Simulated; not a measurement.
The input, for the program:

```yaml
crystal:
  periodic: [false, false, false]
  atoms:
    - {symbol: P, position_ang: [0.000000, 0.000000, 1.935800]}
    - {symbol: Ga, position_ang: [0.000000, 0.000000, -0.192200]}
    - {symbol: H, position_ang: [0.000000, 0.000000, -1.743600]}
basis:
  gaussian: {orbitals: def2-TZVPP}
total_charge: 1
magnetization: {spin_polarized: false, initial_magnetization: 2}
correlation: {method: fci, electrons: all}
scf: {lower_state_search: off}
output: {forces: true}
```

```sh
$ dft run in.yaml --threads 1 --pin off --events-out ev --progress --plain --max-ram 2393MiB
```

One thing in this input was set wrong on purpose, beside settings that are merely unusual. What is the gravest fault, and what does the program do?

Too large for memory. How the run ends: out of memory.
```
these checks for a lower state are left out or cut short: starts, cluster_reference, orbital_swaps, neighbouring_geometries, increment
1183 factors; integrals over basis functions are off by at most 2.3e-7 eV
mean field evaluation 1: about -61613.6724 eV, gradient 1.1e1 eV
mean field evaluation 2: about -61613.6768 eV, gradient 1.1e1 eV
mean field evaluation 4: about -61614.2222 eV, gradient 2.2e0 eV
mean field evaluation 8: about -61614.2322 eV, gradient 4.7e-5 eV
mean field -61614.23221965 eV, -2264.2812704457 hartree, gradient 2.0e-6 eV, S^2 2.000000; 0 other end points of the search recorded, 0 dependent functions left out
reference -61614.23221965 eV, -2264.2812704457 hartree; 24, 22 occupied and 80, 82 virtual orbitals, 1183 factors
Error: with the densities for the forces the run needs 9.49 GiB of the host's memory, and 2.33 GiB are given
refused for memory
```

The run behind this (3 atoms in its input) lasted 3.7 s of wall time on one thread of Arm Neoverse N1. The machine was shared with other jobs. The program was a development build.
